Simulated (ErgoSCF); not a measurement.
# HNO (SMILES N=O) at HSE(Ergo)/Turbomole-TZP

Aim: the energy change on altering one bond length of HNO at HSE(Ergo)/Turbomole-TZP, from 2 runs. 

The calculation is run with ErgoSCF 3.8.

5 further runs of the same task are left out: 4 that didn't finish, 1 set aside as unsound or not needed.

## Step 1: The molecule

HNO: 3 atoms, total charge 0, spin state singlet. SMILES: `N=O`. Geometry: relaxed at GFN2-xTB.

Bond lengths: N1–O2 1.201 Å, N1–H3 1.062 Å. Angles: O2–N1–H3 112.4°.

## Step 2: The energy at HSE(Ergo)/Turbomole-TZP

mol.xyz reads:

```xyz
3

N     -0.275940     0.297220    -0.114780
O      0.768580     0.418030     0.466150
H     -0.492640    -0.715240    -0.351380
```

Launch:

```console
$ ergo -m mol.xyz -e 'set_nthreads("env")' -e 'scf.use_diagonalization = 1' -e 'tmpdir = "."' -e 'scf.max_number_of_iterations = 150' -e 'basis = "Turbomole-TZP"' -e 'scf.output_mulliken_pop = 1' -e 'run "HSE"'
```

The log of the run:

```text
[...]
INSC SCF_general constructor, number of basis functions: 46
[...]
INSC Energy   1 =        -61.29741242372
[...]
INDE E_LUMO =         -0.12866499194
[...]
INSC Energy  22 =       -130.53757899425  ( diff      0.000000000000057 )
[...]
RESC CONVERGED after  22 iterations.
RESC FINAL ENERGY:       -130.53757899425
[...]
INSC SCF: dipole_moment_x [atomic units] =      -0.27049734
INSC SCF: dipole_moment_y [atomic units] =      -0.63667702
INSC SCF: dipole_moment_z [atomic units] =      -0.22161235
[...]
```

It took 7.2 s on 1 thread of Arm Neoverse V1, shared host; peak memory 0.26 GiB.

## Step 3: The distorted shape at the same level

molecule.xyz reads:

```xyz
3

N     -0.328206     0.291175    -0.143849
O      0.768580     0.418030     0.466150
H     -0.544906    -0.721285    -0.380449
```

Launch:

```console
$ ergo -m molecule.xyz -e 'set_nthreads(1)' -e 'scf.output_mulliken_pop = 1' -e 'scf.max_number_of_iterations = 150' -e 'tmpdir = "."' -e 'scf.use_diagonalization = 1' -e 'basis = "Turbomole-TZP"' -e 'run "HSE"'
```

The log of the run:

```text
[...]
INSC SCF_general constructor, number of basis functions: 46
[...]
INSC Energy   1 =        -61.21293003466
[...]
INDE E_LUMO =         -0.14676977097
[...]
INSC Energy  30 =       -130.53099449505  ( diff      0.000000000000171 )
[...]
RESC CONVERGED after  30 iterations.
RESC FINAL ENERGY:       -130.53099449505
[...]
INSC SCF: dipole_moment_x [atomic units] =      -0.32344911
INSC SCF: dipole_moment_y [atomic units] =      -0.67599556
INSC SCF: dipole_moment_z [atomic units] =      -0.25496452
[...]
```

It took 9.6 s on 1 thread of Arm Neoverse V1, shared host; peak memory 0.26 GiB.

## Step 4: Summary of results

Level: HSE(Ergo)/Turbomole-TZP.

```
                                                         quantity          value
                                        first shape: total energy  -130.53758 Eh
                                       first shape: dipole moment         1.85 D
                                    distorted shape: total energy  -130.53099 Eh
                                   distorted shape: dipole moment         2.01 D
energy change with the N1–O2 bond stretched from 1.201 to 1.261 Å       0.179 eV
```

In words: With the N1–O2 bond stretched from 1.201 to 1.261 Å the energy rises by 0.18 eV (4.1 kcal/mol). The first shape isn't relaxed at this level, so the change isn't measured from a minimum. Mulliken charges (first shape) run from -0.13 on O2 to +0.16 on H3; they depend strongly on the basis.
